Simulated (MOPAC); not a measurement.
# PM3 run of C2H2F2 (SMILES F/C=C\F)

Aim: a geometry optimisation of C2H2F2. 

The results are computed with MOPAC 23.2.5.

4 further runs of the same task are left out: 4 set aside as unsound or not needed.

### Step 1. The molecule

C2H2F2: 6 atoms, total charge 0, spin state singlet. SMILES: `F/C=C\F`. All atoms were displaced at random from a relaxed shape. The run starts from this shape.

Bond lengths: F1–C2 1.338 Å, C2–C3 1.306 Å, C3–F4 1.350 Å, C2–H5 1.059 Å, C3–H6 1.067 Å. Angles: F1–C2–C3 124.3°, C2–C3–F4 123.8°, F1–C2–H5 112.2°, C3–C2–H5 123.4°, C2–C3–H6 124.0°, F4–C3–H6 112.1°.

### Step 2. A structure relaxation at PM3

Contents of run.mop:

```
PM3 GNORM=0.01 DISP EF BONDS GRADIENTS CYCLES=300 AUX(PRECISION=6) T=10M THREADS=1
PM3 optimise
F/C=C\F
F      0.206948    -0.840740    -1.511325
C      0.399541     0.038489    -0.521696
C     -0.302790     0.072593     0.579261
F     -1.363650    -0.728237     0.818145
H      1.224206     0.675852    -0.707069
H     -0.148066     0.778549     1.363562
```

Run with:

```bash
$ mopac run.mop
```

run.out:

```text
MOPAC v23.2.5
PM3 CALCULATION RESULTS
[...]
 *  GNORM      - EXIT WHEN GRADIENT NORM DROPS BELOW 0.010
[...]
           Empirical Formula: C2 H2 F2  =     6 atoms
      MOLECULAR POINT GROUP   :   C2v
[...]
 CYCLE:     1 TIME:   0.000 TIME LEFT: 10.00M  GRAD.:   106.423 HEAT: -70.47953
[...]
 CYCLE:    30 TIME:   0.000 TIME LEFT: 10.00M  GRAD.:     0.024 HEAT: -73.03063
[...]
     SCF FIELD WAS ACHIEVED
[...]
                              SUM =        -73.03063 KCAL/MOL = FINAL HEAT OF FORMATION
          TOTAL ENERGY            =      -1147.78571 EV
          ELECTRONIC ENERGY       =      -2531.50420 EV
          CORE-CORE REPULSION     =       1383.71849 EV
          COSMO AREA              =         86.88 SQUARE ANGSTROMS
          COSMO VOLUME            =         68.96 CUBIC ANGSTROMS
          GRADIENT NORM           =          0.02386          =       0.00974 PER ATOM
          IONIZATION POTENTIAL    =         10.535519 EV
          HOMO LUMO ENERGIES (EV) =        -10.536  0.228
          NO. OF FILLED LEVELS    =         12
          MOLECULAR WEIGHT        =         64.0346         POINT GROUP:  C2v
[...]
                             CARTESIAN COORDINATES
   1    F        0.178475481    -0.847048635    -1.494116869
   2    C        0.424233248     0.037465580    -0.526721723
   3    C       -0.322170154     0.089346762     0.591771984
   4    F       -1.346349785    -0.741067271     0.791394700
   5    H        1.271772600     0.691653765    -0.741058159
   6    H       -0.165464699     0.791538303     1.413139718
           Empirical Formula: C2 H2 F2  =     6 atoms
      MOLECULAR POINT GROUP   :   C2v
[...]
              NET ATOMIC CHARGES AND DIPOLE CONTRIBUTIONS
  ATOM NO.   TYPE          CHARGE      No. of ELECS.   s-Pop       p-Pop
    1          F          -0.086170        7.0862     1.75650     5.32967
    2          C          -0.040824        4.0408     1.18579     2.85503
    3          C          -0.040789        4.0408     1.18577     2.85502
    4          F          -0.086113        7.0861     1.75644     5.32968
    5          H           0.126961        0.8730     0.87304
    6          H           0.126935        0.8731     0.87306
 DIPOLE           X         Y         Z       TOTAL
 POINT-CHG.     1.138     1.537     0.688     2.032
 HYBRID         0.176     0.237     0.106     0.314
 SUM            1.313     1.774     0.794     2.346
[...]
 * JOB ENDED NORMALLY *
[...]
```

Wall time 0.06 s (1 thread of Arm Neoverse V1, shared host).

Steps, from the record of the run:

```csv
step,energy from the first frame kept (eV),largest force (eV/Å)
0,0.0000,3.3294
2,-0.0804,1.5078
4,-0.1042,0.1779
6,-0.1080,0.1881
8,-0.1100,0.0523
10,-0.1104,0.0575
12,-0.1106,0.0312
14,-0.1106,0.0055
16,-0.1106,0.0031
18,-0.1106,0.0009
20,-0.1106,0.0008
22,-0.1106,0.0008
24,-0.1106,0.0008
26,-0.1106,0.0009
28,-0.1106,0.0008
29,-0.1106,0.0007
```

After the run. Bond lengths: F1–C2 1.334 Å, C2–C3 1.346 Å, C3–F4 1.334 Å, C2–H5 1.092 Å, C3–H6 1.092 Å. Angles: F1–C2–C3 121.8°, C2–C3–F4 121.8°, F1–C2–H5 113.5°, C3–C2–H5 124.8°, C2–C3–H6 124.8°, F4–C3–H6 113.5°.

### Step 3. Outcome

Level: PM3.

```
               quantity           value
total energy at the end    -42.18035 Eh
          dipole moment          2.35 D
            HOMO energy       -10.54 eV
            LUMO energy         0.23 eV
          HOMO–LUMO gap        10.76 eV
      heat of formation  -73.0 kcal/mol
```

What this shows: At the final geometry: Bond lengths: F1–C2 1.334 Å, C2–C3 1.346 Å, C3–F4 1.334 Å, C2–H5 1.092 Å, C3–H6 1.092 Å. Angles: F1–C2–C3 121.8°, C2–C3–F4 121.8°, F1–C2–H5 113.5°, C3–C2–H5 124.8°, C2–C3–H6 124.8°, F4–C3–H6 113.5°. The optimisation took 29 steps and changed the energy by -0.111 eV.
